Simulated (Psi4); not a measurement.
# BH3 (SMILES [H]B([H])[H]) at B3LYP/6-31G(d) (Cartesian functions)

What is the vertical electron affinity of BH3 at B3LYP/6-31G* (Cartesian functions)? 

The calculation is run with Psi4 1.11.

**1. The system as given**

BH3 has 4 atoms, charge 0, and is taken as a singlet. As SMILES, `[H]B([H])[H]`. The coordinates come from a GFN2-xTB relaxation.

Bond lengths: B1–H2 1.164 Å, B1–H3 1.165 Å, B1–H4 1.165 Å. Angles: H2–B1–H3 120.0°, H2–B1–H4 120.0°, H3–B1–H4 120.0°.

**2. Energy and forces at B3LYP/6-31G(d) (Cartesian functions)**

Contents of bh3.inp:

```
memory 1600 mb

molecule system {
  0 1
  B      0.00011338     0.00005669    -0.00264562
  H      2.19939554    -0.05729650     0.02887502
  H     -1.04944051     1.93396461    -0.03524339
  H     -1.15008732    -1.87672481     0.00901399
  units bohr
  symmetry c1
  no_reorient
  no_com
}

set {
  basis 6-31G*
  reference rks
  puream false
  e_convergence 1e-09
  d_convergence 1e-08
  scf_type pk
  dft_radial_points 99
  dft_spherical_points 590
}

e, wfn = gradient('b3lyp', return_wfn=True)
oeprop(wfn, 'DIPOLE', 'LOWDIN_CHARGES', 'QUADRUPOLE', title='B3LYP')
```

On the command line:

```
$ psi4 bh3.inp bh3.out -n 1
```

bh3.out:

```text
[...]
  Running in c1 symmetry.
[...]
  Nuclear repulsion =    7.603081915919781
[...]
  Multiplicity = 1
[...]
  Nalpha       = 4
  Nbeta        = 4
[...]
    Number of basis functions: 21
[...]
   @RKS iter   1:   -26.58020531079967   -4.53950e-01   9.38528e-03 DIIS/ADIIS
[...]
   @RKS iter   7:   -26.61176491730773   -2.21689e-12   7.53698e-09 DIIS
[...]
    Orbital Energies [Eh]
    ---------------------
    Doubly Occupied:
       1A     -6.762335     2A     -0.517346     3A     -0.354344
       4A     -0.354316
[...]
  @RKS Final Energy:   -26.61176491730773
   => Energetics <=
    Nuclear Repulsion Energy =              7.6030819159197813
    One-Electron Energy =                 -49.4357694218041104
    Two-Electron Energy =                  19.4015064400115023
    DFT Exchange-Correlation Energy =      -4.1805838514349043
    Empirical Dispersion Energy =           0.0000000000000000
    VV10 Nonlocal Energy =                  0.0000000000000000
    Total Energy =                        -26.6117649173077311
[...]
  -Total Gradient:
     Atom            X                  Y                   Z
    ------   -----------------  -----------------  -----------------
       1        0.000180801753     0.000137428023    -0.000380757995
       2       -0.015364925224     0.000412686379    -0.000068759809
       3        0.007297097904    -0.013407527975     0.000377798595
       4        0.007886955167     0.012857374551     0.000071717365
[...]
 Multipole Moments:
 ------------------------------------------------------------------------------------
     Multipole            Electronic (a.u.)      Nuclear  (a.u.)        Total (a.u.)
 ------------------------------------------------------------------------------------
 L = 1.  Multiply by 2.5417464519 to convert [e a0] to [Debye]
 Dipole X            :         -0.0002636            0.0004346            0.0001710
 Dipole Y            :         -0.0001224            0.0002268            0.0001043
 Dipole Z            :          0.0088481           -0.0105825           -0.0017344
 Magnitude           :                                                    0.0017460
 L = 2.  Multiply by 1.3450342976 to convert [e a0^2] to [Debye ang]
 Quadrupole XX       :        -13.9008593            7.2613670           -6.6394923
 Quadrupole XY       :         -0.0030537            0.0027990           -0.0002548
[...]
```

It took 5.4 s on 1 thread of Intel Xeon Platinum 8375C at 2.90GHz (Ice Lake), shared host; peak memory 0.36 GiB.

**3. The doublet anion**

Contents of calc.in:

```
memory 1600 MB

molecule system {
  -1 2
  B      0.000060     0.000030    -0.001400
  H      1.163870    -0.030320     0.015280
  H     -0.555340     1.023410    -0.018650
  H     -0.608600    -0.993120     0.004770
  symmetry c1
}

set basis 6-31G*
set reference uks
set puream false
set e_convergence 1e-09
set d_convergence 1e-08
set scf_type pk
set dft_radial_points 99
set dft_spherical_points 590
set maxiter 200

e, wfn = gradient('b3lyp', return_wfn=True)
oeprop(wfn, 'QUADRUPOLE', 'WIBERG_LOWDIN_INDICES', 'LOWDIN_CHARGES')
```

On the command line:

```
$ psi4 -i calc.in -o calc.out -n 1
```

calc.out:

```text
[...]
  Running in c1 symmetry.
[...]
  Nuclear repulsion =    7.603081907704702
[...]
  Multiplicity = 2
[...]
  Nalpha       = 5
  Nbeta        = 4
[...]
    Number of basis functions: 21
[...]
   @UKS iter   1:   -26.40954594323851   -2.83291e-01   2.17728e-02 ADIIS/DIIS
[...]
   @UKS iter   9:   -26.57195623331535   -2.70362e-12   8.31581e-09 DIIS
[...]
   @S^2 Observed:                7.533876283E-01
[...]
    Orbital Energies [Eh]
    ---------------------
    Alpha Occupied:
       1A     -6.402173     2A     -0.211923     3A     -0.046380
       4A     -0.046363     5A      0.149316
    Alpha Virtual:
       6A      0.433476     7A      0.448776     8A      0.448801
       9A      0.661182    10A      0.661251    11A      0.719164
      12A      0.736314    13A      1.224366    14A      1.232488
      15A      1.232622    16A      1.573477    17A      1.573504
      18A      1.916963    19A      2.112038    20A      2.112626
      21A      3.740697
[...]
  @UKS Final Energy:   -26.57195623331535
   => Energetics <=
    Nuclear Repulsion Energy =              7.6030819077047020
    One-Electron Energy =                 -51.9647182389130791
    Two-Electron Energy =                  22.1775469906392324
    DFT Exchange-Correlation Energy =      -4.3878668927462057
    Empirical Dispersion Energy =           0.0000000000000000
    VV10 Nonlocal Energy =                  0.0000000000000000
    Total Energy =                        -26.5719562333153476
[...]
  -Total Gradient:
     Atom            X                  Y                   Z
    ------   -----------------  -----------------  -----------------
       1        0.000167480331     0.000137299979     0.000138325982
       2       -0.027158837147     0.000718963144    -0.000391948004
       3        0.012929834050    -0.023783459477     0.000398557956
       4        0.014061457512     0.022927157457    -0.000144937454
[...]
 Multipole Moments:
 ------------------------------------------------------------------------------------
     Multipole            Electronic (a.u.)      Nuclear  (a.u.)        Total (a.u.)
 ------------------------------------------------------------------------------------
 L = 1.  Multiply by 2.5417464519 to convert [e a0] to [Debye]
 Dipole X            :          0.0004539           -0.0002010            0.0002529
 Dipole Y            :          0.0003274           -0.0000965            0.0002309
 Dipole Z            :         -0.0034644            0.0045023            0.0010378
 Magnitude           :                                                    0.0010929
 L = 2.  Multiply by 1.3450342976 to convert [e a0^2] to [Debye ang]
 Quadrupole XX       :        -16.6301614            7.2613670           -9.3687944
 Quadrupole XY       :         -0.0031481            0.0027990           -0.0003491
[...]
```

It took 7.8 s on 1 thread of Intel Xeon Platinum 8375C at 2.90GHz (Ice Lake), shared host; peak memory 0.36 GiB.

**4. Outcome**

Level: B3LYP/6-31G* (Cartesian functions).

| quantity | value |
| --- | --- |
| singlet BH3: total energy | -26.61176 Eh |
| singlet BH3: dipole moment | 0.00 D |
| singlet BH3: HOMO energy | -9.64 eV |
| singlet BH3: LUMO energy | -1.75 eV |
| singlet BH3: HOMO–LUMO gap | 7.89 eV |
| singlet BH3: largest force on an atom | 0.790 eV/Å |
| doublet anion: total energy | -26.57196 Eh |
| doublet anion: HOMO energy (highest over α and β) | 4.06 eV |
| doublet anion: LUMO energy (lowest over α and β) | 7.58 eV |
| doublet anion: ⟨S²⟩ | 0.753 |
| doublet anion: largest force on an atom | 1.397 eV/Å |
| vertical electron affinity (to the doublet anion) | -1.083 eV |

The anion lies 1.08 eV (105 kJ/mol) above the neutral: the electron isn't bound at this level, and such a value depends on the basis. Without diffuse functions anions come out too high. The largest force (singlet BH3) is 0.79 eV/Å: the shape isn't a stationary point for this species at this level. The HOMO (doublet anion) lies at positive energy, 4.06 eV; only total energies tell whether the electron is bound.
